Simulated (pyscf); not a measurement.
`[OH][SiH2][OH]` + `[OH2]` → `[OH2]` + `[OH][SiH2][OH]` (four-centre exchange; singlet surface; O–Si, H–O broken, H–O, O–Si formed). PySCF, gas phase, ωB97X-D3(BJ)/def2-SVP geometries. MP2 and CC: frozen core, UHF for open shells. ΔMP2 is the change of the MP2 total energy from the triple- to the quadruple-zeta basis. Energies in kcal/mol from the separated reactants.

```csv
level,barrier,reaction energy
ωB97X-D3(BJ)/def2-TZVP,?,0.0
r²SCAN/def2-TZVP,19.9,0.0
B3LYP-D3(BJ)/def2-TZVP,23.1,0.0
PBE0-D3(BJ)/def2-TZVP,20.4,0.0
ωB97M-D3(BJ)/def2-TZVP,22.2,0.0
MP2/def2-QZVPP,24.2,0.0
CCSD(T)/def2-TZVPP + ΔMP2(QZVPP),?,0.0
```

Q: Some entries are withheld; supply them.

A: 
- ωB97X-D3(BJ)/def2-TZVP, barrier: 22.6
- CCSD(T)/def2-TZVPP + ΔMP2(QZVPP), barrier: 25.5

Of the functionals in the table, B3LYP-D3(BJ) is closest to CCSD(T)/def2-TZVPP + ΔMP2(QZVPP) in the barrier (2.3 kcal/mol apart) and r²SCAN least close (5.6 kcal/mol); that level has limits of its own. On the reactant side the descent ends in a bound adduct, 8.7 kcal/mol under the separated species and 31.3 kcal/mol under the saddle at ωB97X-D3(BJ)/def2-TZVP. One saddle was located; it need not be the lowest between these sides. The CCSD(T) − MP2 part came from the unnamed code, without density fitting, on the same reference.
